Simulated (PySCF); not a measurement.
# 1,1-difluoro-2-methylpropane (C₄H₈F₂): NMR shifts at several levels of theory

How much do the NMR shifts of 1,1-difluoro-2-methylpropane (C₄H₈F₂) (`CC(C)C(F)F`) depend on the level of theory, and what does each level cost?

The runs use PySCF 2.14.0, with density-fitted response routines of our own; the level of theory stands in each step. All values are computed, except where a source is named. Atoms count from 0, in the outputs and in this text.

### 1 Starting geometry

14 atoms, charge 0, multiplicity 1; geometry from: GFN2-xTB. The atoms were then displaced at random by about 0.01 Å, so the start is not that level's minimum.

Bonds of the start (Å): C0–C1 1.56, C1–C2 1.53, C1–C3 1.52, C3–F4 1.35, C3–F5 1.34, C0–H6 1.06, C0–H7 1.11, C0–H8 1.11, C1–H9 1.08, C2–H10 1.07, C2–H11 1.09, C2–H12 1.09, C3–H13 1.14.

### 2 Optimising the geometry at PBE0-D3(BJ)/def2-SVP

The job: settings as JSON, then the geometry in Å.

```
{"job": {"xc": "PBE0", "basis": "def2-SVP", "d3": "d3bj", "grid": 1, "shake": 0.01, "kind": "geom"}, "charge": 0, "multiplicity": 1}
C      1.423320    -0.322620     0.219660
C      0.008400    -0.159830    -0.406140
C     -1.032180    -1.030320     0.304990
C     -0.402630     1.305910    -0.359040
F     -0.407780     1.785400     0.898170
F      0.388010     2.100440    -1.085430
H      1.752340    -1.328130     0.137600
H      2.129200     0.350680    -0.303650
H      1.373650    -0.010610     1.285020
H      0.054770    -0.432580    -1.453250
H     -1.998530    -0.949570    -0.147130
H     -0.694160    -2.067430     0.290920
H     -1.127640    -0.712520     1.344070
H     -1.473930     1.456110    -0.733540
```

Run with:

```console
> OMP_NUM_THREADS=1 python probes_run.py task.json out
```

One launch serves the whole session: the jobs run in the order shown.

The log of the run:

```text
step   0  E = -356.29367329  max force = 0.041211
step   1  E = -356.29662901  max force = 0.014929
step   2  E = -356.29839426  max force = 0.003870
step   3  E = -356.29859507  max force = 0.001096
step   4  E = -356.29861547  max force = 0.000404
step   5  E = -356.29863913  max force = 0.000780
step   6  E = -356.29865741  max force = 0.000824
step   7  E = -356.29866708  max force = 0.000878
step   8  E = -356.29866720  max force = 0.000424
optimisation converged
```

Wall time 45 s (1 thread of Arm Neoverse V2, shared host); peak memory 0.5 GiB.

The steps of the relaxation:

| step | energy from step 0 (eV) | largest force component (eV/Å) |
| --- | --- | --- |
| 0 | 0.0000 | 2.1192 |
| 1 | -0.0804 | 0.7677 |
| 2 | -0.1285 | 0.1990 |
| 3 | -0.1339 | 0.0564 |
| 4 | -0.1345 | 0.0208 |
| 5 | -0.1351 | 0.0401 |
| 6 | -0.1356 | 0.0424 |
| 7 | -0.1359 | 0.0451 |
| 8 | -0.1359 | 0.0218 |

Close pairs (by a distance rule), those that changed most:

| bond | before (Å) | after (Å) | change (Å) |
| --- | --- | --- | --- |
| C3–H13 | 1.145 | 1.106 | -0.039 |
| C0–H6 | 1.061 | 1.100 | +0.039 |
| C0–C1 | 1.556 | 1.523 | -0.032 |
| C2–H10 | 1.070 | 1.101 | +0.032 |
| C1–H9 | 1.083 | 1.104 | +0.021 |
| C3–F5 | 1.336 | 1.354 | +0.018 |
| C3–F4 | 1.346 | 1.357 | +0.011 |
| C0–H8 | 1.111 | 1.100 | -0.011 |

The end geometry stands in the next job.

| at the end point | value |
| --- | --- |
| point group (found at 0.08 Å tolerance) | C1 |
| rotational constants (GHz, main isotopes) | 4.702, 2.830, 2.378 |
| dipole moment (D) | 2.00 |

### 3 Shielding tensors: PBE0/pcSseg-1

The job: settings as JSON, then the geometry in Å.

```
{"job": {"kind": "nmr", "xc": "PBE0", "basis": "pcSseg-1", "pop": false}, "charge": 0, "multiplicity": 1}
C      1.436941     0.116024     0.180245
C      0.045696    -0.153154    -0.378890
C     -0.690111    -1.246244     0.385792
C     -0.782143     1.115601    -0.401220
F     -0.940416     1.602855     0.855379
F     -0.167697     2.076523    -1.130083
H      2.051945    -0.794725     0.140382
H      1.947758     0.903508    -0.391348
H      1.375756     0.442447     1.229429
H      0.137218    -0.457253    -1.436719
H     -1.669446    -1.473421    -0.064193
H     -0.102710    -2.175867     0.395472
H     -0.859516    -0.940986     1.429651
H     -1.789258     0.956247    -0.828615
```

Method: GIAO PBE0/pcSseg-1 NMR shielding, non-relativistic, gas phase.

The log of the run:

```text
coarse grid: 11480 points
cycle   1  E = -356.3885006270  dE =  5.398e-01  |g| = 6.882e-01  |ddm| = 3.008e+00
cycle   2  E = -356.3292331391  dE =  5.927e-02  |g| = 9.450e-01  |ddm| = 9.158e-01
cycle   3  E = -356.4726368448  dE = -1.434e-01  |g| = 5.802e-02  |ddm| = 5.360e-01
cycle   4  E = -356.4731390474  dE = -5.022e-04  |g| = 3.042e-02  |ddm| = 5.889e-02
cycle   5  E = -356.4733457612  dE = -2.067e-04  |g| = 4.064e-03  |ddm| = 2.614e-02
cycle   6  E = -356.4733491877  dE = -3.427e-06  |g| = 9.866e-04  |ddm| = 4.079e-03
final grid: 111016 points
cycle   7  E = -356.5224445893  dE = -3.784e-05  |g| = 7.988e-03  |ddm| = 2.447e-02
cycle   8  E = -356.5224357582  dE =  8.831e-06  |g| = 1.060e-02  |ddm| = 1.391e-02
cycle   9  E = -356.5224593116  dE = -2.355e-05  |g| = 8.047e-04  |ddm| = 7.509e-03
cycle  10  E = -356.5224594147  dE = -1.031e-07  |g| = 2.274e-04  |ddm| = 6.683e-04
cycle  11  E = -356.5224594229  dE = -8.266e-09  |g| = 4.291e-05  |ddm| = 1.456e-04
cycle  12  E = -356.5224594233  dE = -3.740e-10  |g| = 1.343e-05  |ddm| = 3.896e-05
converged SCF energy = -356.5224594233

GIAO shielding tensors (ppm)
atom      isotropic    diamagn.    paramagn.     s11        s22        s33       span
  0 C      171.322     246.901     -75.579    161.604    164.813    187.548     25.945
  1 C      149.618     248.367     -98.749    140.666    147.633    160.556     19.891
  2 C      166.567     247.701     -81.134    153.406    159.728    186.567     33.161
  3 C       62.991     240.545    -177.554     43.384     69.639     75.949     32.565
  4 F      332.400     474.423    -142.024    232.579    346.266    418.353    185.774
  5 F      312.496     472.984    -160.488    206.978    331.280    399.231    192.253
  6 H       30.566      29.640       0.925     26.136     28.385     37.176     11.040
  7 H       29.823      29.289       0.534     24.651     28.377     36.442     11.791
  8 H       30.266      29.843       0.422     26.319     28.800     35.679      9.360
  9 H       29.736      31.675      -1.939     26.226     28.004     34.977      8.751
 10 H       30.279      29.629       0.650     26.015     27.469     37.352     11.337
 11 H       30.328      29.703       0.624     25.956     28.229     36.798     10.842
 12 H       30.288      29.980       0.307     26.323     29.088     35.452      9.128
 13 H       25.621      28.792      -3.170     23.007     24.606     29.251      6.244
```

Run time: 10 s. Hardware: 1 thread of Arm Neoverse V2, shared host; peak memory 0.73 GiB.

Shifts follow as δ = σ(reference) − σ, with reference shieldings (ppm) from runs at the same level and on the same kind of geometry: 1H TMS 31.27, 13C TMS 184.4, 19F CFCl3 177.2. The references are single molecules in the gas phase, so shifts against H2O, NH3, PH3, H3PO4 or CFCl3 are not on the usual liquid scales and can be off by tens of ppm. Atoms listed in one row are averaged.

| atoms | environment | σ (ppm) | δ (ppm) | δ scaled to CDCl3 |
| --- | --- | --- | --- | --- |
| C3 | sp3 CH bonded to 2 F | 63.0 | 121.4 | 117.4 |
| C1 | sp3 CH | 149.6 | 34.8 | 33.3 |
| C0, C2 | methyl carbon | 168.9 | 15.5 | 14.5 |
| H13 | hydrogen on an sp3 CH bonded to 2 F | 25.62 | 5.65 | 5.57 |
| H9 | hydrogen on an sp3 CH | 29.74 | 1.53 | 1.67 |
| H6, H7, H8, H10, H11, H12 | hydrogen on a methyl carbon | 30.26 | 1.01 | 1.17 |
| F4, F5 | fluorine of a CF2 group | 322.4 | -145.2 | – |

The scaled column applies a straight-line fit of computed shieldings to shifts measured in CDCl3, and one for carbons that bear F (root-mean-square error 0.21 ppm for H, 2.0 ppm for C).

### 4 NMR shieldings: mPW1PW91/pcSseg-1

Same as in step 3 but for these lines:

```diff
@@ -1,2 +1,2 @@
-{"job": {"kind": "nmr", "xc": "PBE0", "basis": "pcSseg-1", "pop": false}, "charge": 0, "multiplicity": 1}
+{"job": {"kind": "nmr", "xc": "mPW1PW91", "basis": "pcSseg-1", "pop": false}, "charge": 0, "multiplicity": 1}
 C      1.436941     0.116024     0.180245
```

Level: GIAO mPW1PW91/pcSseg-1 NMR shielding, non-relativistic, gas phase.

The log of the run:

```text
coarse grid: 11480 points
cycle   1  E = -356.6849607159  dE =  5.401e-01  |g| = 7.046e-01  |ddm| = 3.010e+00
cycle   2  E = -356.6226681444  dE =  6.229e-02  |g| = 9.692e-01  |ddm| = 9.322e-01
cycle   3  E = -356.7721654104  dE = -1.495e-01  |g| = 5.918e-02  |ddm| = 5.474e-01
cycle   4  E = -356.7726960752  dE = -5.307e-04  |g| = 3.085e-02  |ddm| = 6.040e-02
cycle   5  E = -356.7729102418  dE = -2.142e-04  |g| = 4.103e-03  |ddm| = 2.645e-02
cycle   6  E = -356.7729137284  dE = -3.487e-06  |g| = 1.004e-03  |ddm| = 4.121e-03
final grid: 111016 points
cycle   7  E = -356.8221589260  dE = -3.858e-05  |g| = 5.799e-03  |ddm| = 2.289e-02
cycle   8  E = -356.8221542732  dE =  4.653e-06  |g| = 7.742e-03  |ddm| = 1.023e-02
cycle   9  E = -356.8221665529  dE = -1.228e-05  |g| = 5.407e-04  |ddm| = 5.414e-03
cycle  10  E = -356.8221665980  dE = -4.510e-08  |g| = 2.115e-04  |ddm| = 4.891e-04
cycle  11  E = -356.8221666056  dE = -7.527e-09  |g| = 3.035e-05  |ddm| = 1.332e-04
cycle  12  E = -356.8221666057  dE = -1.852e-10  |g| = 1.001e-05  |ddm| = 2.837e-05
converged SCF energy = -356.8221666057

GIAO shielding tensors (ppm)
atom      isotropic    diamagn.    paramagn.     s11        s22        s33       span
  0 C      170.301     246.886     -76.584    160.696    163.894    186.314     25.618
  1 C      148.772     248.575     -99.803    139.826    146.764    159.725     19.899
  2 C      165.632     247.695     -82.063    152.644    158.876    185.376     32.732
  3 C       62.217     240.641    -178.423     42.567     68.967     75.118     32.551
  4 F      332.546     474.596    -142.050    232.599    346.937    418.104    185.505
  5 F      313.119     473.148    -160.028    207.387    332.336    399.635    192.247
  6 H       30.609      29.686       0.923     26.205     28.443     37.180     10.976
  7 H       29.867      29.330       0.537     24.730     28.441     36.431     11.701
  8 H       30.304      29.903       0.400     26.383     28.849     35.678      9.295
  9 H       29.791      31.740      -1.949     26.319     28.066     34.989      8.670
 10 H       30.326      29.678       0.648     26.090     27.539     37.349     11.258
 11 H       30.374      29.750       0.624     26.024     28.290     36.808     10.784
 12 H       30.327      30.042       0.285     26.381     29.139     35.460      9.079
 13 H       25.677      28.838      -3.162     23.077     24.675     29.278      6.201
```

Run time: 10 s. Hardware: 1 thread of Arm Neoverse V2, shared host; peak memory 0.73 GiB.

In short: δ C3 121.3, C1 34.8, C0 15.6, F4 -145.0, H13 5.64, H9 1.53 ppm (means over like atoms).

### 5 Nuclear shieldings: WP04/pcSseg-1

Same as in step 4 but for these lines:

```diff
@@ -1,2 +1,2 @@
-{"job": {"kind": "nmr", "xc": "mPW1PW91", "basis": "pcSseg-1", "pop": false}, "charge": 0, "multiplicity": 1}
+{"job": {"kind": "nmr", "xc": "WP04", "basis": "pcSseg-1", "pop": false}, "charge": 0, "multiplicity": 1}
 C      1.436941     0.116024     0.180245
```

Level: GIAO WP04/pcSseg-1 NMR shielding, non-relativistic, gas phase.

The log of the run:

```text
coarse grid: 11480 points
cycle   1  E = -364.1373364450  dE =  4.738e-01  |g| = 1.100e+00  |ddm| = 3.100e+00
cycle   2  E = -363.9003315609  dE =  2.370e-01  |g| = 1.651e+00  |ddm| = 1.560e+00
cycle   3  E = -364.3307279731  dE = -4.304e-01  |g| = 1.321e-01  |ddm| = 1.002e+00
cycle   4  E = -364.3339338621  dE = -3.206e-03  |g| = 5.230e-02  |ddm| = 1.212e-01
cycle   5  E = -364.3345628165  dE = -6.290e-04  |g| = 9.614e-03  |ddm| = 4.394e-02
cycle   6  E = -364.3345821517  dE = -1.934e-05  |g| = 3.040e-03  |ddm| = 9.487e-03
cycle   7  E = -364.3345839227  dE = -1.771e-06  |g| = 3.959e-04  |ddm| = 2.338e-03
final grid: 111016 points
cycle   8  E = -364.4038580982  dE = -5.796e-05  |g| = 1.012e-02  |ddm| = 2.988e-02
cycle   9  E = -364.4038354322  dE =  2.267e-05  |g| = 1.511e-02  |ddm| = 1.619e-02
cycle  10  E = -364.4038792823  dE = -4.385e-05  |g| = 1.090e-03  |ddm| = 9.500e-03
cycle  11  E = -364.4038794908  dE = -2.086e-07  |g| = 2.731e-04  |ddm| = 8.455e-04
cycle  12  E = -364.4038795047  dE = -1.392e-08  |g| = 4.997e-05  |ddm| = 1.830e-04
cycle  13  E = -364.4038795052  dE = -4.927e-10  |g| = 1.999e-05  |ddm| = 5.257e-05
converged SCF energy = -364.4038795052

GIAO shielding tensors (ppm)
atom      isotropic    diamagn.    paramagn.     s11        s22        s33       span
  0 C      157.205     247.888     -90.683    147.600    151.087    172.928     25.327
  1 C      134.675     250.065    -115.389    125.912    132.589    145.526     19.614
  2 C      153.395     248.675     -95.279    141.119    146.687    172.380     31.261
  3 C       47.274     242.709    -195.435     25.910     55.267     60.645     34.735
  4 F      327.270     477.812    -150.542    223.631    354.531    403.647    180.017
  5 F      311.712     476.030    -164.318    202.534    341.677    390.926    188.393
  6 H       30.820      30.151       0.669     26.782     28.816     36.864     10.082
  7 H       30.088      29.790       0.298     25.390     28.871     36.002     10.612
  8 H       30.444      30.792      -0.348     26.854     29.143     35.335      8.481
  9 H       29.982      32.219      -2.237     26.927     28.417     34.601      7.675
 10 H       30.578      30.144       0.434     26.712     28.052     36.969     10.257
 11 H       30.609      30.202       0.408     26.599     28.692     36.538      9.938
 12 H       30.481      30.917      -0.436     26.816     29.425     35.201      8.384
 13 H       25.972      29.185      -3.213     23.604     25.156     29.157      5.553
```

Wall time 10 s (1 thread of Arm Neoverse V2, shared host); peak memory 0.73 GiB.

In short: δ C3 125.2, C1 37.8, C0 17.1, F4 -142.5, H13 5.59, H9 1.58 ppm (means over like atoms).

### 6 Shielding tensors: B97-2/pcSseg-1

Same as in step 5 but for these lines:

```diff
@@ -1,2 +1,2 @@
-{"job": {"kind": "nmr", "xc": "WP04", "basis": "pcSseg-1", "pop": false}, "charge": 0, "multiplicity": 1}
+{"job": {"kind": "nmr", "xc": "B97-2", "basis": "pcSseg-1", "pop": false}, "charge": 0, "multiplicity": 1}
 C      1.436941     0.116024     0.180245
```

Level: GIAO B97-2/pcSseg-1 NMR shielding, non-relativistic, gas phase.

The log of the run:

```text
coarse grid: 11480 points
cycle   1  E = -356.6574722715  dE =  5.156e-01  |g| = 7.308e-01  |ddm| = 3.018e+00
cycle   2  E = -356.5796627589  dE =  7.781e-02  |g| = 1.034e+00  |ddm| = 9.992e-01
cycle   3  E = -356.7500205058  dE = -1.704e-01  |g| = 6.265e-02  |ddm| = 5.977e-01
cycle   4  E = -356.7506635671  dE = -6.431e-04  |g| = 3.157e-02  |ddm| = 6.561e-02
cycle   5  E = -356.7508909354  dE = -2.274e-04  |g| = 4.311e-03  |ddm| = 2.725e-02
cycle   6  E = -356.7508948085  dE = -3.873e-06  |g| = 1.138e-03  |ddm| = 4.439e-03
final grid: 111016 points
cycle   7  E = -356.7890817984  dE = -5.849e-05  |g| = 8.886e-03  |ddm| = 2.760e-02
cycle   8  E = -356.7890724893  dE =  9.309e-06  |g| = 1.193e-02  |ddm| = 1.085e-02
cycle   9  E = -356.7890920042  dE = -1.951e-05  |g| = 6.185e-04  |ddm| = 6.781e-03
cycle  10  E = -356.7890920788  dE = -7.453e-08  |g| = 1.872e-04  |ddm| = 5.763e-04
cycle  11  E = -356.7890920868  dE = -8.020e-09  |g| = 3.652e-05  |ddm| = 1.867e-04
cycle  12  E = -356.7890920871  dE = -2.913e-10  |g| = 8.732e-06  |ddm| = 3.067e-05
converged SCF energy = -356.7890920871

GIAO shielding tensors (ppm)
atom      isotropic    diamagn.    paramagn.     s11        s22        s33       span
  0 C      170.092     246.848     -76.756    160.553    163.703    186.019     25.466
  1 C      148.854     248.608     -99.754    140.316    146.950    159.296     18.980
  2 C      165.600     247.651     -82.051    152.828    158.808    185.163     32.335
  3 C       63.623     240.808    -177.185     44.039     70.418     76.411     32.371
  4 F      332.254     474.718    -142.464    233.443    347.798    415.521    182.078
  5 F      313.233     473.217    -159.984    208.643    333.338    397.718    189.075
  6 H       30.664      29.780       0.884     26.324     28.526     37.142     10.818
  7 H       29.914      29.429       0.485     24.839     28.520     36.382     11.544
  8 H       30.351      30.053       0.298     26.481     28.920     35.651      9.170
  9 H       29.840      31.820      -1.980     26.411     28.139     34.970      8.559
 10 H       30.373      29.767       0.606     26.198     27.620     37.302     11.105
 11 H       30.427      29.841       0.587     26.136     28.372     36.773     10.637
 12 H       30.376      30.188       0.188     26.482     29.202     35.443      8.962
 13 H       25.723      28.906      -3.183     23.140     24.735     29.296      6.156
```

It took 10 s on 1 thread of Arm Neoverse V2, shared host; peak memory 0.73 GiB.

This run: δ C3 120.1, C1 34.8, C0 15.8, F4 -144.6, H13 5.65, H9 1.53 ppm (means over like atoms).

### 7 Nuclear shieldings: BHandHLYP/pcSseg-1

Same as in step 6 but for these lines:

```diff
@@ -1,2 +1,2 @@
-{"job": {"kind": "nmr", "xc": "B97-2", "basis": "pcSseg-1", "pop": false}, "charge": 0, "multiplicity": 1}
+{"job": {"kind": "nmr", "xc": "BHandHLYP", "basis": "pcSseg-1", "pop": false}, "charge": 0, "multiplicity": 1}
 C      1.436941     0.116024     0.180245
```

Level: GIAO BHandHLYP/pcSseg-1 NMR shielding, non-relativistic, gas phase.

The log of the run:

```text
coarse grid: 11480 points
cycle   1  E = -356.5989394414  dE =  6.688e-01  |g| = 7.016e-01  |ddm| = 2.968e+00
cycle   2  E = -356.6026987303  dE = -3.759e-03  |g| = 7.536e-01  |ddm| = 7.405e-01
cycle   3  E = -356.6885229620  dE = -8.582e-02  |g| = 4.393e-02  |ddm| = 3.966e-01
cycle   4  E = -356.6888167848  dE = -2.938e-04  |g| = 2.320e-02  |ddm| = 4.001e-02
cycle   5  E = -356.6889340837  dE = -1.173e-04  |g| = 3.954e-03  |ddm| = 2.074e-02
cycle   6  E = -356.6889379105  dE = -3.827e-06  |g| = 6.239e-04  |ddm| = 3.608e-03
final grid: 111016 points
cycle   7  E = -356.7254372757  dE = -1.604e-05  |g| = 3.957e-03  |ddm| = 1.180e-02
cycle   8  E = -356.7254374113  dE = -1.356e-07  |g| = 4.070e-03  |ddm| = 5.426e-03
cycle   9  E = -356.7254404188  dE = -3.008e-06  |g| = 2.541e-04  |ddm| = 2.519e-03
cycle  10  E = -356.7254404278  dE = -8.974e-09  |g| = 1.296e-04  |ddm| = 2.492e-04
cycle  11  E = -356.7254404311  dE = -3.335e-09  |g| = 1.168e-05  |ddm| = 9.359e-05
cycle  12  E = -356.7254404311  dE = -2.785e-11  |g| = 4.057e-06  |ddm| = 1.304e-05
converged SCF energy = -356.7254404311

GIAO shielding tensors (ppm)
atom      isotropic    diamagn.    paramagn.     s11        s22        s33       span
  0 C      170.617     245.921     -75.303    160.832    164.564    186.457     25.626
  1 C      149.776     247.280     -97.504    140.688    148.051    160.588     19.900
  2 C      166.165     246.715     -80.550    153.052    159.826    185.616     32.564
  3 C       66.164     239.624    -173.459     47.932     72.967     77.594     29.662
  4 F      345.130     475.237    -130.107    244.728    361.236    429.427    184.699
  5 F      326.415     473.770    -147.355    219.753    347.368    412.125    192.372
  6 H       30.679      29.703       0.976     26.190     28.479     37.368     11.178
  7 H       29.959      29.329       0.630     24.779     28.539     36.558     11.779
  8 H       30.382      29.927       0.455     26.421     28.909     35.816      9.395
  9 H       29.984      31.653      -1.668     26.484     28.188     35.280      8.795
 10 H       30.438      29.703       0.735     26.147     27.652     37.515     11.368
 11 H       30.459      29.765       0.694     26.049     28.341     36.988     10.940
 12 H       30.399      30.054       0.344     26.370     29.221     35.605      9.235
 13 H       25.974      28.809      -2.835     23.303     24.899     29.719      6.416
```

Run time: 10 s. Hardware: 1 thread of Arm Neoverse V2, shared host; peak memory 0.73 GiB.

Key values: δ C3 117.8, C1 34.2, C0 15.6, F4 -131.5, H13 5.47, H9 1.46 ppm (means over like atoms).

### 8 NMR shieldings: CAM-B3LYP/pcSseg-1

Same as in step 7 but for these lines:

```diff
@@ -1,2 +1,2 @@
-{"job": {"kind": "nmr", "xc": "BHandHLYP", "basis": "pcSseg-1", "pop": false}, "charge": 0, "multiplicity": 1}
+{"job": {"kind": "nmr", "xc": "CAM-B3LYP", "basis": "pcSseg-1", "pop": false}, "charge": 0, "multiplicity": 1}
 C      1.436941     0.116024     0.180245
```

With the program's defaults for keys left out, this is: GIAO CAM-B3LYP/pcSseg-1 NMR shielding, non-relativistic, gas phase.

The log of the run:

```text
coarse grid: 11480 points
cycle   1  E = -356.6204872800  dE =  6.695e-01  |g| = 7.362e-01  |ddm| = 2.982e+00
cycle   2  E = -356.5942995522  dE =  2.619e-02  |g| = 9.058e-01  |ddm| = 8.422e-01
cycle   3  E = -356.7145356560  dE = -1.202e-01  |g| = 4.941e-02  |ddm| = 4.600e-01
cycle   4  E = -356.7148967494  dE = -3.611e-04  |g| = 2.538e-02  |ddm| = 4.495e-02
cycle   5  E = -356.7150352170  dE = -1.385e-04  |g| = 4.016e-03  |ddm| = 2.186e-02
cycle   6  E = -356.7150391090  dE = -3.892e-06  |g| = 6.499e-04  |ddm| = 3.688e-03
final grid: 111016 points
cycle   7  E = -356.7713881746  dE = -2.760e-05  |g| = 5.225e-03  |ddm| = 1.377e-02
cycle   8  E = -356.7713871746  dE =  1.000e-06  |g| = 6.075e-03  |ddm| = 7.147e-03
cycle   9  E = -356.7713933500  dE = -6.175e-06  |g| = 4.066e-04  |ddm| = 3.444e-03
cycle  10  E = -356.7713933760  dE = -2.600e-08  |g| = 1.726e-04  |ddm| = 3.740e-04
cycle  11  E = -356.7713933821  dE = -6.103e-09  |g| = 1.812e-05  |ddm| = 1.386e-04
cycle  12  E = -356.7713933822  dE = -7.697e-11  |g| = 6.537e-06  |ddm| = 2.151e-05
converged SCF energy = -356.7713933822

GIAO shielding tensors (ppm)
atom      isotropic    diamagn.    paramagn.     s11        s22        s33       span
  0 C      169.402     245.877     -76.475    159.265    162.919    186.020     26.755
  1 C      146.787     247.581    -100.795    137.122    144.753    158.484     21.362
  2 C      164.492     246.635     -82.143    150.933    157.626    184.916     33.983
  3 C       58.800     240.198    -181.398     39.278     65.403     71.719     32.440
  4 F      334.379     475.306    -140.928    233.572    348.132    421.432    187.860
  5 F      314.523     473.760    -159.237    207.849    332.970    402.748    194.900
  6 H       30.598      29.657       0.940     26.208     28.470     37.115     10.907
  7 H       29.866      29.323       0.544     24.751     28.480     36.369     11.618
  8 H       30.292      29.955       0.337     26.403     28.871     35.602      9.199
  9 H       29.815      31.656      -1.842     26.367     28.149     34.927      8.560
 10 H       30.330      29.652       0.678     26.128     27.580     37.281     11.153
 11 H       30.366      29.713       0.653     26.046     28.316     36.735     10.689
 12 H       30.312      30.076       0.236     26.402     29.160     35.373      8.971
 13 H       25.677      28.873      -3.196     23.071     24.700     29.261      6.190
```

Run time: 14 s. Hardware: 1 thread of Arm Neoverse V2, shared host; peak memory 0.75 GiB.

This run: δ C3 123.6, C1 35.7, C0 15.5, F4 -135.4, H13 5.65, H9 1.51 ppm (means over like atoms).

[end of part 1 of 2]
